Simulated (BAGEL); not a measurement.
**C2H8Si (SiEtH3) at 3 levels**

We compute a comparison of 3 runs (HF/STO-3G, HF/3-21G, HF/def2-SVP) of C2H8Si (SiEtH3). 

Program for the calculation: BAGEL 1.2.2.

## Step 1: The molecule

C2H8Si has 11 atoms, charge 0, and is taken as a singlet. As SMILES, `[H][Si]([H])([H])CC`. The C2–C3 distance was set to 1.983 Å, away from the relaxed value.

Bond lengths: Si1–C2 1.902 Å, C2–H4 1.092 Å, C2–H5 1.092 Å, C3–H6 1.090 Å, C3–H7 1.088 Å, C3–H8 1.088 Å, Si1–H9 1.465 Å, Si1–H10 1.466 Å, Si1–H11 1.465 Å. Some angles: Si1–C2–H4 109.8°, Si1–C2–H5 109.6°, C2–Si1–H9 109.6°, C2–Si1–H10 109.5°, C2–Si1–H11 109.2°, H4–C2–H5 106.3°, H9–Si1–H10 109.3°, H9–Si1–H11 109.7°, H10–Si1–H11 109.6°, H6–C3–H7 108.1°. A long bond or contact: C2–C3 1.983 Å.

## Step 2: The energy at HF/STO-3G (density fitting with qzvpp-jkfit) (run 1)

Contents of hf.json:

```json
{ "bagel": [

{
  "title": "molecule",
  "basis": "sto-3g",
  "df_basis": "qzvpp-jkfit",
  "angstrom": true,
  "geometry": [
    { "atom": "Si", "xyz": [   -0.549022,   -0.762574,   -1.575223 ] },
    { "atom": "C", "xyz": [   -0.531092,   -0.761814,    0.326697 ] },
    { "atom": "C", "xyz": [    0.524350,    0.732830,    1.090360 ] },
    { "atom": "H", "xyz": [   -0.124412,   -1.706214,    0.693357 ] },
    { "atom": "H", "xyz": [   -1.554322,   -0.702784,    0.703467 ] },
    { "atom": "H", "xyz": [    0.505600,    0.708020,    2.179840 ] },
    { "atom": "H", "xyz": [    1.562010,    0.673650,    0.768570 ] },
    { "atom": "H", "xyz": [    0.123950,    1.691430,    0.766640 ] },
    { "atom": "H", "xyz": [    0.826328,   -0.793484,   -2.079303 ] },
    { "atom": "H", "xyz": [   -1.214272,    0.450336,   -2.059393 ] },
    { "atom": "H", "xyz": [   -1.274182,   -1.944004,   -2.048713 ] }
  ]
},
{ "title": "hf", "charge": 0 },
{ "title": "print", "file": "orbitals.molden", "orbitals": true }

]}
```

Run with:

```console
$ BAGEL_NUM_THREADS=1 BAGEL hf.json > hf.out
```

Log:

```text
* using 1 threads per process

  ===============================================================
  ===============================================================

  *** Geometry ***

  { "atom" : "Si", "xyz" : [     -1.037501,     -1.441056,     -2.976740 ] },
  { "atom" : "C", "xyz" : [     -1.003618,     -1.439620,      0.617368 ] },
  { "atom" : "C", "xyz" : [      0.990878,      1.384848,      2.060482 ] },
  { "atom" : "H", "xyz" : [     -0.235105,     -3.224277,      1.310255 ] },
  { "atom" : "H", "xyz" : [     -2.937243,     -1.328069,      1.329360 ] },
  { "atom" : "H", "xyz" : [      0.955446,      1.337964,      4.119301 ] },
  { "atom" : "H", "xyz" : [      2.951771,      1.273014,      1.452387 ] },
  { "atom" : "H", "xyz" : [      0.234232,      3.196339,      1.448740 ] },
  { "atom" : "H", "xyz" : [      1.561534,     -1.499467,     -3.929313 ] },
  { "atom" : "H", "xyz" : [     -2.294642,      0.851012,     -3.891689 ] },
  { "atom" : "H", "xyz" : [     -2.407855,     -3.673635,     -3.871506 ] },

  Number of auxiliary basis functions:      422

  Since a DF basis is specified, we compute 2- and 3-index integrals:
    o Being stored without compression. Storage requirement is 0.002 GB

  Number of basis functions:       27
  Number of electrons      :       34

    * METHOD: MOLECULE                             0.11

  *** RHF ***

  === Nuclear Repulsion ===
   105.5870523703

      * DIIS with orbital gradients will be used.

  === RHF iteration (sto-3g) ===
      0       -364.98252232          0.00798918           0.01
      1       -365.00173425          0.00207942           0.01
      2       -365.00310072          0.00018616           0.01
      3       -365.00311139          0.00003215           0.01
      4       -365.00311184          0.00000735           0.01
      5       -365.00311186          0.00000189           0.01
      6       -365.00311186          0.00000060           0.01
      7       -365.00311186          0.00000008           0.01
      8       -365.00311186          0.00000001           0.01
      9       -365.00311186          0.00000000           0.01
    * SCF iteration converged.

    * Permanent dipole moment:
           (    0.041746,     0.061162,     0.033892) a.u.

    * METHOD: HF                                   0.17

    * METHOD: PRINT                                0.00

  ===============================================================
```

Run time: 0.44 s. Hardware: 1 thread of Arm Neoverse V2, shared host.

## Step 3: A single-point energy at HF/3-21G (density fitting with qzvpp-jkfit) (run 2)

Contents of hf.json:

```json
{ "bagel": [

{
  "title": "molecule",
  "basis": "3-21g",
  "df_basis": "qzvpp-jkfit",
  "angstrom": true,
  "geometry": [
    { "atom": "Si", "xyz": [      -0.549022,      -0.762574,      -1.575223 ] },
    { "atom": "C", "xyz": [      -0.531092,      -0.761814,       0.326697 ] },
    { "atom": "C", "xyz": [       0.524350,       0.732830,       1.090360 ] },
    { "atom": "H", "xyz": [      -0.124412,      -1.706214,       0.693357 ] },
    { "atom": "H", "xyz": [      -1.554322,      -0.702784,       0.703467 ] },
    { "atom": "H", "xyz": [       0.505600,       0.708020,       2.179840 ] },
    { "atom": "H", "xyz": [       1.562010,       0.673650,       0.768570 ] },
    { "atom": "H", "xyz": [       0.123950,       1.691430,       0.766640 ] },
    { "atom": "H", "xyz": [       0.826328,      -0.793484,      -2.079303 ] },
    { "atom": "H", "xyz": [      -1.214272,       0.450336,      -2.059393 ] },
    { "atom": "H", "xyz": [      -1.274182,      -1.944004,      -2.048713 ] }
  ]
},

{ "title": "hf" },

{ "title": "print", "file": "orbitals.molden", "orbitals": true }

]}
```

Run with:

```console
$ BAGEL_NUM_THREADS=1 BAGEL hf.json > hf.out
```

Log:

```text
* using 1 threads per process

  ===============================================================
  ===============================================================

  *** Geometry ***

  { "atom" : "Si", "xyz" : [     -1.037501,     -1.441056,     -2.976740 ] },
  { "atom" : "C", "xyz" : [     -1.003618,     -1.439620,      0.617368 ] },
  { "atom" : "C", "xyz" : [      0.990878,      1.384848,      2.060482 ] },
  { "atom" : "H", "xyz" : [     -0.235105,     -3.224277,      1.310255 ] },
  { "atom" : "H", "xyz" : [     -2.937243,     -1.328069,      1.329360 ] },
  { "atom" : "H", "xyz" : [      0.955446,      1.337964,      4.119301 ] },
  { "atom" : "H", "xyz" : [      2.951771,      1.273014,      1.452387 ] },
  { "atom" : "H", "xyz" : [      0.234232,      3.196339,      1.448740 ] },
  { "atom" : "H", "xyz" : [      1.561534,     -1.499467,     -3.929313 ] },
  { "atom" : "H", "xyz" : [     -2.294642,      0.851012,     -3.891689 ] },
  { "atom" : "H", "xyz" : [     -2.407855,     -3.673635,     -3.871506 ] },

  Number of auxiliary basis functions:      422

  Since a DF basis is specified, we compute 2- and 3-index integrals:
    o Being stored without compression. Storage requirement is 0.007 GB

  Number of basis functions:       47
  Number of electrons      :       34

    * METHOD: MOLECULE                             0.12

  *** RHF ***

  === Nuclear Repulsion ===
   105.5870523703

      * DIIS with orbital gradients will be used.

  === RHF iteration (3-21g) ===
      0       -367.23738137          0.01560796           0.02
      1       -367.28404299          0.00402395           0.02
      2       -367.28789193          0.00141336           0.02
      3       -367.28827651          0.00011931           0.02
      4       -367.28828103          0.00005637           0.02
      5       -367.28828170          0.00000844           0.02
      6       -367.28828173          0.00000293           0.02
      7       -367.28828174          0.00000064           0.02
      8       -367.28828174          0.00000013           0.02
      9       -367.28828174          0.00000004           0.02
     10       -367.28828174          0.00000001           0.02
     11       -367.28828174          0.00000000           0.02
    * SCF iteration converged.

    * Permanent dipole moment:
           (   -0.029378,    -0.036943,    -0.224485) a.u.

    * METHOD: HF                                   0.34

    * METHOD: PRINT                                0.00

  ===============================================================
```

It took 0.62 s on 1 thread of Arm Neoverse V2, shared host.

## Step 4: The energy at HF/def2-SVP (density fitting with qzvpp-jkfit) (run 3)

hf.json: that of step 3 with these lines changed.

```diff
@@ -4,5 +4,5 @@
   "title": "molecule",
-  "basis": "3-21g",
+  "basis": "svp",
   "df_basis": "qzvpp-jkfit",
-  "angstrom": true,
+  "angstrom": "true",
   "geometry": [
@@ -22,5 +22,11 @@
 
-{ "title": "hf" },
+{
+  "title": "hf"
+},
 
-{ "title": "print", "file": "orbitals.molden", "orbitals": true }
+{
+  "title": "print",
+  "file": "orbitals.molden",
+  "orbitals": "true"
+}
```

Run with:

```console
$ BAGEL_NUM_THREADS=1 BAGEL hf.json > hf.out
```

Log:

```text
* using 1 threads per process

  ===============================================================
  ===============================================================

  *** Geometry ***

  { "atom" : "Si", "xyz" : [     -1.037501,     -1.441056,     -2.976740 ] },
  { "atom" : "C", "xyz" : [     -1.003618,     -1.439620,      0.617368 ] },
  { "atom" : "C", "xyz" : [      0.990878,      1.384848,      2.060482 ] },
  { "atom" : "H", "xyz" : [     -0.235105,     -3.224277,      1.310255 ] },
  { "atom" : "H", "xyz" : [     -2.937243,     -1.328069,      1.329360 ] },
  { "atom" : "H", "xyz" : [      0.955446,      1.337964,      4.119301 ] },
  { "atom" : "H", "xyz" : [      2.951771,      1.273014,      1.452387 ] },
  { "atom" : "H", "xyz" : [      0.234232,      3.196339,      1.448740 ] },
  { "atom" : "H", "xyz" : [      1.561534,     -1.499467,     -3.929313 ] },
  { "atom" : "H", "xyz" : [     -2.294642,      0.851012,     -3.891689 ] },
  { "atom" : "H", "xyz" : [     -2.407855,     -3.673635,     -3.871506 ] },

  Number of auxiliary basis functions:      422

  Since a DF basis is specified, we compute 2- and 3-index integrals:
    o Being stored without compression. Storage requirement is 0.025 GB

  Number of basis functions:       86
  Number of electrons      :       34

    * METHOD: MOLECULE                             0.17

  *** RHF ***

  === Nuclear Repulsion ===
   105.5870523703

      * DIIS with orbital gradients will be used.

  === RHF iteration (svp) ===
      0       -369.02051047          0.01230124           0.05
      1       -369.10725301          0.00479828           0.05
      2       -369.11859861          0.00123983           0.05
      3       -369.11966950          0.00011419           0.05
      4       -369.11968143          0.00004249           0.05
      5       -369.11968268          0.00001285           0.05
      6       -369.11968286          0.00000483           0.05
      7       -369.11968288          0.00000123           0.05
      8       -369.11968288          0.00000032           0.05
      9       -369.11968288          0.00000008           0.05
     10       -369.11968288          0.00000003           0.05
     11       -369.11968288          0.00000001           0.05
    * SCF iteration converged.

    * Permanent dipole moment:
           (   -0.028256,    -0.034656,    -0.229161) a.u.

    * METHOD: HF                                   0.68

    * METHOD: PRINT                                0.01

  ===============================================================
```

Wall time 1 s (1 thread of Arm Neoverse V2, shared host); peak memory 0.1 GiB.

## Step 5: Overview of the runs

```
run                                           level  energy (Eh)  dipole moment (D)  HOMO energy (eV)  LUMO energy (eV)  wall time
  1    HF/STO-3G (density fitting with qzvpp-jkfit)  -365.003112               0.21             -9.21              9.80     0.44 s
  2     HF/3-21G (density fitting with qzvpp-jkfit)  -367.288282               0.58            -10.88              4.60     0.62 s
  3  HF/def2-SVP (density fitting with qzvpp-jkfit)  -369.119683               0.59            -11.04              4.21        1 s
```

## Step 6: Results

| quantity | value |
| --- | --- |
| run 3: total energy | -369.11968 Eh |
| run 3: dipole moment | 0.59 D |
| run 3: HOMO energy | -11.04 eV |
| run 3: LUMO energy | 4.21 eV |
| run 3: HOMO–LUMO gap | 15.25 eV |

**Reading.** The dipole moment runs from 0.21 D (HF/STO-3G) to 0.59 D (HF/def2-SVP). The HOMO–LUMO gap runs from 15.25 eV (HF/def2-SVP) to 19.01 eV (HF/STO-3G). In run 1 the basis is minimal, so dipoles, gaps and forces are rough. All runs together took 2.1 s, the longest 1 s.
